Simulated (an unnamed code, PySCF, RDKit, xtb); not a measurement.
# [C5H11]+: a search for the lowest isomer, part 3 of 3

Given the formula [C5H11]+ (charge +1) and nothing else, which arrangement of the atoms is the most stable in the gas at 298.15 K, and what are its properties?

xtb, the unnamed code and PySCF; isolated molecules. The steps go on from the part before.

## (17) One electron fewer at the same geometry (PBE0/def2-SVPD)

input.yaml

```yaml
crystal:
  periodic: [false, false, false]
  atoms:
    - {symbol: C, position_ang: [0.746203, 1.672583, -1.133403]}
    - {symbol: C, position_ang: [0.513031, 0.209846, -0.825601]}
    - {symbol: C, position_ang: [-0.435855, -0.178860, 0.211218]}
    - {symbol: C, position_ang: [-0.801868, -1.582508, 0.361520]}
    - {symbol: C, position_ang: [-1.015959, 0.819773, 1.098104]}
    - {symbol: H, position_ang: [-0.167820, 2.155609, -1.510322]}
    - {symbol: H, position_ang: [1.100112, 2.233325, -0.256396]}
    - {symbol: H, position_ang: [1.512753, 1.768170, -1.913407]}
    - {symbol: H, position_ang: [0.297870, -0.402960, -1.724583]}
    - {symbol: H, position_ang: [1.446852, -0.291220, -0.465215]}
    - {symbol: H, position_ang: [-0.818210, -1.878673, 1.424246]}
    - {symbol: H, position_ang: [-1.867556, -1.645999, 0.050374]}
    - {symbol: H, position_ang: [-0.213521, -2.276726, -0.250828]}
    - {symbol: H, position_ang: [-1.708741, 0.420510, 1.847111]}
    - {symbol: H, position_ang: [-1.499545, 1.604204, 0.484229]}
    - {symbol: H, position_ang: [-0.188725, 1.369284, 1.590398]}
basis:
  gaussian:
    orbitals: def2-SVPD
total_charge: 2
magnetization:
  spin_polarized: true
  initial_magnetization: 1
hamiltonian:
  xc: {name: PBE0}
```

On the command line:

```console
$ dft run input.yaml --threads 2 --pin off --max-ram 4350MiB --events-out events.jsonl --progress --plain --runs-dir runs
```

The program printed, shortened:

```text
Warning: RAYON_NUM_THREADS=2 ignored (pool sized by the plan → 2); use --threads N
Functional definition: PBE0
  name "PBE0"
[...]
1549 factors; their error is unknown
[...]
mean field -5329.54096031 eV, -195.8570177987 hartree, gradient 8.1e-6 eV, S^2 0.754765; 7 other end points of the search recorded, 0 dependent functions left out
reference -5329.54099554 eV, -195.8570190936 hartree; 20, 19 occupied and 168, 169 virtual orbitals, 1549 factors
Total energy: -5329.54099554 eV, -195.8570190936 hartree
```

It took 37 s on 2 threads of Arm Neoverse V1, shared host; peak memory 0.79 GiB.

Difference from the parent: 17.13 eV.

## (18) One electron more at the same geometry (PBE0/def2-SVPD)

Changes to input.yaml since step 17:

```diff
@@ -22,3 +22,6 @@
     orbitals: def2-SVPD
-total_charge: 2
+hamiltonian:
+  xc: pbe0
+scf:
+  lower_state_search: off
 magnetization:
@@ -26,3 +29 @@
   initial_magnetization: 1
-hamiltonian:
-  xc: {name: PBE0}
```

On the command line:

```console
$ dft run input.yaml --threads 2 --pin off --max-ram 4350MiB --events-out events.jsonl --progress --plain --runs-dir runs
```

The program printed, shortened:

```text
Warning: RAYON_NUM_THREADS=2 ignored (pool sized by the plan → 2); use --threads N
[... 2 set-up lines as earlier in the session ...]
[...]
1549 factors; their error is unknown
[...]
mean field -5352.99329732 eV, -196.7188752875 hartree, gradient 8.0e-6 eV, S^2 0.755295; 0 other end points of the search recorded, 0 dependent functions left out
reference -5352.99333489 eV, -196.7188766681 hartree; 21, 20 occupied and 167, 168 virtual orbitals, 1549 factors
Total energy: -5352.99333489 eV, -196.7188766681 hartree
Checks for a lower state left out: stability, starts, cluster_reference, orbital_swaps, neighbouring_geometries, increment
```

Wall time 6.3 s (2 threads of Arm Neoverse V1, shared host); peak memory 0.53 GiB.

Parent less the species with the added electron: 6.33 eV.

## (19) The triplet at the same geometry (PBE0/def2-SVPD)

Changes to input.yaml since step 18:

```diff
@@ -1 +1,3 @@
+basis:
+  gaussian: {orbitals: def2-SVPD}
 crystal:
@@ -19,11 +21,4 @@
     - {symbol: H, position_ang: [-0.188725, 1.369284, 1.590398]}
-basis:
-  gaussian:
-    orbitals: def2-SVPD
-hamiltonian:
-  xc: pbe0
-scf:
-  lower_state_search: off
-magnetization:
-  spin_polarized: true
-  initial_magnetization: 1
+total_charge: 1
+magnetization: {spin_polarized: true, initial_magnetization: 2}
+hamiltonian: {xc: pbe0}
```

On the command line:

```console
$ dft run input.yaml --threads 2 --pin off --max-ram 4350MiB --events-out events.jsonl --progress --plain --runs-dir runs
```

The program printed, shortened:

```text
Warning: RAYON_NUM_THREADS=2 ignored (pool sized by the plan → 2); use --threads N
[... 2 set-up lines as earlier in the session ...]
[...]
1549 factors; their error is unknown
[...]
mean field -5341.85650232 eV, -196.3096056200 hartree, gradient 8.0e-6 eV, S^2 2.006833; 6 other end points of the search recorded, 0 dependent functions left out
reference -5341.85653552 eV, -196.3096068398 hartree; 21, 19 occupied and 167, 169 virtual orbitals, 1549 factors
Total energy: -5341.85653552 eV, -196.3096068398 hartree
```

Run time: 29 s. Hardware: 2 threads of Arm Neoverse V1, shared host; peak memory 0.8 GiB.

It lies 4.81 eV above the singlet.

## (20) Outcome

What follows sums up all 3 parts.

```
                                                       quantity                                                                     value
                                         lowest structure found                                                   CC[C+](C)C, singlet, C1
                                                  next finalist                             CC[C+](C)C, singlet, 0.0 kcal/mol higher in G
                      share at equilibrium, among the finalists                                                                    51.0 %
                                                         funnel  21 starts, 17 minima at GFN2-xTB, 10 screening runs, 5 relaxed, 3 ranked
harmonic wavenumbers, lowest and highest (PBE0-D3(BJ)/def2-SVP)                                                          58 and 3213 cm⁻¹
                            rotational constants, same geometry                                              0.2624, 0.1175, 0.08647 cm⁻¹
                                   HOMO energy (PBE0/def2-SVPD)                                                                 -14.88 eV
                                   LUMO energy (PBE0/def2-SVPD)                                                                  -8.26 eV
                                 HOMO–LUMO gap (PBE0/def2-SVPD)                                                                   6.62 eV
                     lowest excitation (TD-CAM-B3LYP/def2-SVPD)                                                       5.54 eV (f = 0.001)
                   strongest of the states computed, same level                                                       7.49 eV (f = 0.208)
            lowest triplet excitation, same level, Tamm-Dancoff                                                                   5.00 eV
                                     vertical ionisation energy                                                                  17.13 eV
                 vertical recombination energy (electron added)                                                                   6.33 eV
                                  vertical triplet less singlet                                                                  +4.81 eV
```

What this shows: The lowest structure found is `CC[C+](C)C`. The next finalist is drawn with the same bonds. At 0.0 kcal/mol the two aren't resolved. With modes this soft, harmonic terms can't settle so small a difference. PBE0-D3(BJ)/def2-SVP, HF/def2-SVP and MP2/def2-SVP already put its bonding pattern lowest among the structures in one piece. 8 minima inside the window were never screened. The search is not exhaustive (a finite list of starts, one conformer a finalist), so a lower isomer can't be ruled out. Patterns outside the rules of the enumeration were met only by chance.
